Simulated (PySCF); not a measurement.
Gas-phase reaction: 5 CH₂CHF = 2 CH₃CHF₂ + C₂HF + C₄H₆ (cyclic)

Computed with PySCF (xtb for GFN2) and rigid-rotor harmonic-oscillator thermochemistry at 1 bar. † marks an energy on the PBE0/def2-TZVP geometry and frequencies; other levels use their own. CCSD(T) freezes the core. All species are closed-shell singlets. CCSD(T) isn't extrapolated to the basis-set limit; its ΔH°(298 K) is -52.9 kJ in def2-SVP and -30.8 kJ in def2-TZVPP. The harmonic model lacks anharmonicity and excited electronic states, which grow with temperature; levels with a mode under 35 cm⁻¹ are left out. Internal rotation in CH₃CHF₂ is treated as a harmonic vibration of one conformer, which makes the entropy rough.

ΔH° and ΔS° at 298 K: BLYP/def2-TZVP† 52 kJ, -208 J/K; CCSD(T)/def2-SVP† -53 kJ, -208 J/K; GFN2-xTB -134 kJ, -199 J/K; PBE/def2-TZVP† -13 kJ, -208 J/K; PBE0/def2-QZVP† -38 kJ, -208 J/K; PBE0/def2-TZVP -42 kJ, -208 J/K.

Question: With the heat capacities included, give log10 K (1 bar) at 1200, 1400, 1800, 2000, 2500 K from BLYP/def2-TZVP†, CCSD(T)/def2-SVP†, GFN2-xTB, PBE/def2-TZVP†, PBE0/def2-QZVP†, PBE0/def2-TZVP.

Answer: 
| T (K) | BLYP/def2-TZVP† | CCSD(T)/def2-SVP† | GFN2-xTB | PBE/def2-TZVP† | PBE0/def2-QZVP† | PBE0/def2-TZVP |
|---|---|---|---|---|---|---|
| 1200 | -12.9 | -8.4 | -4.4 | -10.1 | -9.0 | -8.8 |
| 1400 | -12.5 | -8.6 | -5.2 | -10.1 | -9.2 | -9.0 |
| 1800 | -11.9 | -8.9 | -6.1 | -10.1 | -9.3 | -9.2 |
| 2000 | -11.7 | -9.0 | -6.5 | -10.0 | -9.4 | -9.3 |
| 2500 | -11.3 | -9.1 | -7.0 | -9.9 | -9.4 | -9.3 |
